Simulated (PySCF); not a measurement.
Numbering as in the mapped SMILES `[CH2:1]=[CH:2][CH+:3][CH2:4][Cl:5]`. Hydrogens are named by the atom that carries them. Ha(C1) is cis to C3; Hb(C1) is trans to C3.

Geometry: PBE0-D3(BJ)/def2-SVP; GIAO shifts from PySCF 2.14.0 with density-fitted response routines, gas phase, non-relativistic, averaged over equivalent atoms.

At PBE/pcSseg-2 (271 basis functions, 42 s wall time on 1 thread of an Arm Neoverse V1, shared host):
```csv
atoms,δ (ppm)
C1,212.5
C3,184.2
C2,148.8
C4,56.0
Cl5,325.4
Hb(C1),8.94
Ha(C1),8.89
H(C3),8.15
H(C2),7.66
H(C4),4.97
```

Referencing at the same level of theory: 13C (179.39 ppm), 1H (31.18 ppm) vs TMS; 35Cl (933.94 ppm) against HCl.

**Question.** Predict the values at WP04/pcSseg-2 on the same geometry.

**Answer.** 
| atoms | δ at WP04/pcSseg-2 | change |
| --- | --- | --- |
| C1 | 210.4 | -2.1 |
| C3 | 192.6 | +8.4 |
| C2 | 144.6 | -4.2 |
| C4 | 56.8 | +0.8 |
| Cl5 | 259.6 | -65.8 |
| Hb(C1) | 8.76 | -0.18 |
| Ha(C1) | 8.65 | -0.24 |
| H(C3) | 8.31 | +0.16 |
| H(C2) | 7.39 | -0.27 |
| H(C4) | 4.94 | -0.03 |

Referencing at the same level of theory: TMS for 13C (σ = 172.10 ppm) and 1H (σ = 31.61 ppm); 35Cl (σ = 900.48 ppm) against HCl.

The largest change is at Cl5 (chlorine bonded to C). Cost: 271 basis functions, 50 s wall time on 1 thread of an Arm Neoverse N1, shared host. The order of the carbon signals is the same at both levels.

Carbons that carry Cl, above all several Cl atoms, come out too deshielded, partly because spin–orbit coupling is missing.
